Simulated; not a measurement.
in.yaml

```yaml
crystal:
  periodic: [false, false, false]
  atoms:
    - {symbol: B, position_ang: [-1.396574, 0.000000, 0.000000]}
    - {symbol: H, position_ang: [-1.993307, 1.033571, 0.000000]}
    - {symbol: H, position_ang: [-1.993307, -1.033571, 0.000000]}
    - {symbol: H, position_ang: [-0.286574, 0.000000, 0.000000]}
    - {symbol: F, position_ang: [1.021426, 0.000000, 0.000000]}
basis:
  gaussian: {orbitals: cc-pVDZ}
magnetization: {spin_polarized: false, initial_magnetization: 1}
correlation: {method: ccsd, electrons: all}
output: {forces: true}
```

```sh
$ dft run in.yaml --threads 1 --pin off --events-out ev --progress --plain --max-ram 2393MiB
```

Task: Roughly how long does this take on 1 thread of Arm Neoverse V2, shared host, and how much host memory?

Result: 4.9 s wall and 0.15 GiB.

```
386 factors; integrals over basis functions are off by at most 1.1e-3 eV
mean field evaluation 1: about -3417.3239 eV, gradient 2.8e1 eV
mean field evaluation 2: about -3417.3454 eV, gradient 2.8e1 eV
mean field evaluation 4: about -3420.4925 eV, gradient 6.2e0 eV
mean field evaluation 8: about -3421.0238 eV, gradient 9.9e-1 eV
mean field evaluation 16: about -3421.0281 eV, gradient 1.8e-6 eV
mean field evaluation 32: about -3420.3134 eV, gradient 4.7e0 eV
mean field evaluation 64: about -3419.7363 eV, gradient 6.2e-1 eV
mean field evaluation 96: about -3419.7157 eV, gradient 1.7e-1 eV
mean field evaluation 128: about -3419.7365 eV, gradient 3.0e-1 eV
mean field evaluation 160: about -3410.8480 eV, gradient 3.7e1 eV
mean field evaluation 192: about -3419.7379 eV, gradient 1.0e-3 eV
mean field evaluation 224: about -3409.8945 eV, gradient 5.6e1 eV
mean field evaluation 256: about -3408.2563 eV, gradient 1.7e-1 eV
mean field -3421.02812043 eV, -125.7204645697 hartree, gradient 1.8e-6 eV, S^2 0.750000; 8 other end points of the search recorded, 0 dependent functions left out
mean field evaluation 288: about -3421.0836 eV, gradient 3.5e0 eV
mean field evaluation 320: about -3420.4872 eV, gradient 3.1e0 eV
determinant -3421.02812043 eV, -125.7204645697 hartree, with singles and doubles -3429.25899146 eV, -126.0229435008 hartree
determinant -3419.73794989 eV, -125.6730516766 hartree, with singles and doubles -3427.39336316 eV, -125.9543829254 hartree
determinant -3419.71583007 eV, -125.6722387883 hartree, with singles and doubles -3427.36901194 eV, -125.9534880347 hartree
reference -3421.02812043 eV, -125.7204645697 hartree; 9, 8 occupied and 34, 35 virtual orbitals, 386 factors
second order -7.11709199 eV of doubles, -0.13642861 eV of singles
cycle   1  -8.23104230 eV  change   -1.7e-4 eV  update   1.2e-3
cycle   2  -8.23165573 eV  change   -6.1e-4 eV  update   7.8e-4
cycle   3  -8.23184657 eV  change   -1.9e-4 eV  update   4.6e-4
cycle   4  -8.23210079 eV  change   -2.5e-4 eV  update   2.0e-4
cycle   5  -8.23247901 eV  change   -3.8e-4 eV  update   6.9e-5
cycle   6  -8.23257975 eV  change   -1.0e-4 eV  update   2.1e-5
cycle   7  -8.23258284 eV  change   -3.1e-6 eV  update   8.1e-6
cycle   8  -8.23257309 eV  change    9.7e-6 eV  update   3.4e-6
cycle   9  -8.23257433 eV  change   -1.2e-6 eV  update   1.4e-6
cycle  10  -8.23257513 eV  change   -8.1e-7 eV  update   6.4e-7
the calculation of the forces begins
Total energy: -3429.26069556 eV, -126.0230061256 hartree
Atom 0 at    -1.396574     0.000000     0.000000 Å, force    -4.673386     0.000000     0.000000 eV/Å
Atom 1 at    -1.993307     1.033571     0.000000 Å, force     0.066647     0.332195    -0.000000 eV/Å
Atom 2 at    -1.993307    -1.033571     0.000000 Å, force     0.066647    -0.332195    -0.000000 eV/Å
Atom 3 at    -0.286574     0.000000     0.000000 Å, force     4.011629    -0.000000     0.000000 eV/Å
Atom 4 at     1.021426     0.000000     0.000000 Å, force     0.528464     0.000000    -0.000000 eV/Å
Dipole moment:    -0.304776    -0.000000    -0.000000 e Å
```

Forces (eV/Å):
```
B   -4.673  0.000  0.000
H    0.067  0.332  0.000
H    0.067 -0.332  0.000
H    4.012  0.000  0.000
F    0.528  0.000  0.000
```
